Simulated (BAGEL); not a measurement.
# C4H5 (SMILES C#CC[CH2]): UHF/6-311+G(d,p) (density fitting with qzvpp-jkfit)

Aim: the vertical electron affinity of C4H5 at UHF/6-311+G** (density fitting with qzvpp-jkfit), from 2 runs. 

The results are computed with BAGEL 1.2.2.

3 further runs of the same task are left out: 1 that didn't finish, 2 set aside as unsound or not needed. Runs told in other sessions of the task aren't counted.

**1. The system as given**

C4H5: 9 atoms, total charge 0, spin state doublet. As SMILES, `C#CC[CH2]`. Geometry: relaxed at GFN2-xTB. This is one conformer, not always the lowest.

Bond lengths: C1–C2 1.197 Å, C2–C3 1.460 Å, C3–C4 1.479 Å, C1–H5 1.049 Å, C3–H6 1.094 Å, C3–H7 1.095 Å, C4–H8 1.073 Å, C4–H9 1.073 Å. Some angles: C1–C2–C3 176.6°, C2–C3–C4 108.2°, C2–C1–H5 178.4°, C2–C3–H6 108.4°, C2–C3–H7 108.2°, C4–C3–H6 111.4°, C4–C3–H7 111.3°, C3–C4–H8 120.1°, C3–C4–H9 119.8°, H6–C3–H7 109.2°.

**2. The energy at UHF/6-311+G(d,p) (density fitting with qzvpp-jkfit)**

Contents of input.json:

```json
{ "bagel" : [

{
  "title" : "molecule",
  "basis" : "6-311+gss.json",
  "df_basis" : "qzvpp-jkfit",
  "angstrom" : "true",
  "geometry" : [
    { "atom" : "C", "xyz" : [      -0.855950,       1.061310,      -1.559670 ] },
    { "atom" : "C", "xyz" : [      -0.110880,       0.622570,      -0.731580 ] },
    { "atom" : "C", "xyz" : [       0.733190,       0.040160,       0.308300 ] },
    { "atom" : "C", "xyz" : [      -0.060700,      -0.976150,       1.032070 ] },
    { "atom" : "H", "xyz" : [      -1.486080,       1.459720,      -2.297810 ] },
    { "atom" : "H", "xyz" : [       1.611800,      -0.405410,      -0.168140 ] },
    { "atom" : "H", "xyz" : [       1.055380,       0.844540,       0.978300 ] },
    { "atom" : "H", "xyz" : [      -0.126240,      -1.977360,       0.652700 ] },
    { "atom" : "H", "xyz" : [      -0.760530,      -0.669380,       1.785830 ] }
  ]
},

{ "title" : "uhf", "nopen" : 1 },

{ "title" : "print", "file" : "orbitals.molden", "orbitals" : "true" }

]}
```

The basis set 6-311+G** is read from a file made from the Basis Set Exchange's data (not shown).

Run with:

```
$ BAGEL_NUM_THREADS=1 BAGEL input.json > input.out
```

Standard output:

```text
* using 1 threads per process

  ===============================================================
  ===============================================================

  *** Geometry ***

  { "atom" : "C", "xyz" : [     -1.617511,      2.005585,     -2.947349 ] },
  { "atom" : "C", "xyz" : [     -0.209533,      1.176487,     -1.382486 ] },
  { "atom" : "C", "xyz" : [      1.385528,      0.075891,      0.582603 ] },
  { "atom" : "C", "xyz" : [     -0.114706,     -1.844656,      1.950330 ] },
  { "atom" : "H", "xyz" : [     -2.808284,      2.758471,     -4.342232 ] },
  { "atom" : "H", "xyz" : [      3.045861,     -0.766114,     -0.317739 ] },
  { "atom" : "H", "xyz" : [      1.994379,      1.595949,      1.848719 ] },
  { "atom" : "H", "xyz" : [     -0.238559,     -3.736669,      1.233424 ] },
  { "atom" : "H", "xyz" : [     -1.437193,     -1.264945,      3.374730 ] },

  Number of auxiliary basis functions:      390

  Since a DF basis is specified, we compute 2- and 3-index integrals:
    o Being stored without compression. Storage requirement is 0.043 GB

  Number of basis functions:      118
  Number of electrons      :       29

    * METHOD: MOLECULE                             0.15

  *** Open-shell HF ***

  === Nuclear Repulsion ===
    96.9192873899

      * DIIS with orbital gradients will be used.

  === UHF iteration (6-311+gss.json) ===
      0       -154.07369023          0.04112129           0.09
      1       -154.26591917          0.01925100           0.09
      2       -154.29314303          0.01126634           0.09
      3       -154.30461433          0.00226258           0.11
      4       -154.30539963          0.00072147           0.10
      5       -154.30559583          0.00012897           0.12
      6       -154.30563357          0.00004073           0.13
      7       -154.30564109          0.00001872           0.13
      8       -154.30564299          0.00000854           0.12
      9       -154.30564361          0.00000269           0.12
     10       -154.30564368          0.00000140           0.11
     11       -154.30564370          0.00000080           0.10
     12       -154.30564373          0.00000040           0.09
     13       -154.30564375          0.00000033           0.09
     14       -154.30564376          0.00000031           0.09
     15       -154.30564379          0.00000027           0.08
     16       -154.30564384          0.00000013           0.08
     17       -154.30564385          0.00000007           0.09
     18       -154.30564385          0.00000004           0.10
     19       -154.30564385          0.00000003           0.15
     20       -154.30564385          0.00000002           0.13
     21       -154.30564385          0.00000001           0.09
     22       -154.30564385          0.00000001           0.09
     23       -154.30564385          0.00000001           0.09
    * SCF iteration converged.

    * S^2 (UHF) is 0.7629

    * Permanent dipole moment:
           (   -0.100841,     0.094897,    -0.144931) a.u.

    * METHOD: UHF                                  2.59

    * METHOD: PRINT                                0.01

  ===============================================================
```

Run time: 3.3 s. Hardware: 1 thread of Intel Xeon 6975P-C (Granite Rapids), shared host; peak memory 0.12 GiB.

**3. The singlet anion**

Changes to input.json since step 2:

```diff
@@ -6,3 +6,3 @@
   "df_basis" : "qzvpp-jkfit",
-  "angstrom" : "true",
+  "angstrom" : true,
   "geometry" : [
@@ -20,5 +20,12 @@
 
-{ "title" : "uhf", "nopen" : 1 },
+{
+  "title" : "hf",
+  "charge" : -1
+},
 
-{ "title" : "print", "file" : "orbitals.molden", "orbitals" : "true" }
+{
+  "title" : "print",
+  "file" : "orbitals.molden",
+  "orbitals" : true
+}
```

The basis set 6-311+G** is read from a file made from the Basis Set Exchange's data (not shown).

Run with:

```
$ BAGEL_NUM_THREADS=1 BAGEL input.json > input.out
```

Standard output:

```text
* using 1 threads per process

  ===============================================================
  ===============================================================

  *** Geometry ***

  { "atom" : "C", "xyz" : [     -1.617511,      2.005585,     -2.947349 ] },
  { "atom" : "C", "xyz" : [     -0.209533,      1.176487,     -1.382486 ] },
  { "atom" : "C", "xyz" : [      1.385528,      0.075891,      0.582603 ] },
  { "atom" : "C", "xyz" : [     -0.114706,     -1.844656,      1.950330 ] },
  { "atom" : "H", "xyz" : [     -2.808284,      2.758471,     -4.342232 ] },
  { "atom" : "H", "xyz" : [      3.045861,     -0.766114,     -0.317739 ] },
  { "atom" : "H", "xyz" : [      1.994379,      1.595949,      1.848719 ] },
  { "atom" : "H", "xyz" : [     -0.238559,     -3.736669,      1.233424 ] },
  { "atom" : "H", "xyz" : [     -1.437193,     -1.264945,      3.374730 ] },

  Number of auxiliary basis functions:      390

  Since a DF basis is specified, we compute 2- and 3-index integrals:
    o Being stored without compression. Storage requirement is 0.043 GB

  Number of basis functions:      118
  Number of electrons      :       29

    * METHOD: MOLECULE                             0.16

  *** RHF ***

  === Nuclear Repulsion ===
    96.9192873899

      * DIIS with orbital gradients will be used.

  === RHF iteration (6-311+gss.json) ===
      0       -153.82626187          0.02932142           0.07
      1       -153.24526565          0.03702820           0.05
      2       -154.18162778          0.01106016           0.04
      3       -154.23404101          0.00415316           0.05
      4       -154.24401534          0.00123677           0.05
      5       -154.24515234          0.00040908           0.05
      6       -154.24527221          0.00018428           0.05
      7       -154.24529353          0.00003893           0.05
      8       -154.24529630          0.00002126           0.04
      9       -154.24529722          0.00000955           0.05
     10       -154.24529741          0.00000322           0.05
     11       -154.24529742          0.00000180           0.05
     12       -154.24529743          0.00000075           0.04
     13       -154.24529743          0.00000041           0.07
     14       -154.24529743          0.00000016           0.06
     15       -154.24529743          0.00000008           0.05
     16       -154.24529743          0.00000003           0.05
     17       -154.24529743          0.00000002           0.05
     18       -154.24529743          0.00000001           0.05
    * SCF iteration converged.

    * Permanent dipole moment:
           (    0.007234,    -1.502174,     1.663407) a.u.

    * METHOD: HF                                   1.07

    * METHOD: PRINT                                0.01

  ===============================================================
```

Wall time 1.6 s (1 thread of Intel Xeon 6975P-C (Granite Rapids), shared host); peak memory 0.12 GiB.

**4. Outcome**

At UHF/6-311+G** (density fitting with qzvpp-jkfit):

```
                                                            quantity          value
                                          doublet C4H5: total energy  -154.30564 Eh
                                         doublet C4H5: dipole moment         0.51 D
                                                  doublet C4H5: ⟨S²⟩          0.763
                                         singlet anion: total energy  -154.24530 Eh
                                          singlet anion: HOMO energy       -0.22 eV
                                          singlet anion: LUMO energy        4.67 eV
singlet anion: HOMO–LUMO gap (to an unbound level, set by the basis)        4.89 eV
                   vertical electron affinity (to the singlet anion)      -1.642 eV
```

What this shows: The anion lies 1.64 eV (38 kcal/mol) above the neutral: the electron isn't bound at this level, and such a value depends on the basis. Hartree–Fock misses the correlation that binds many anions.
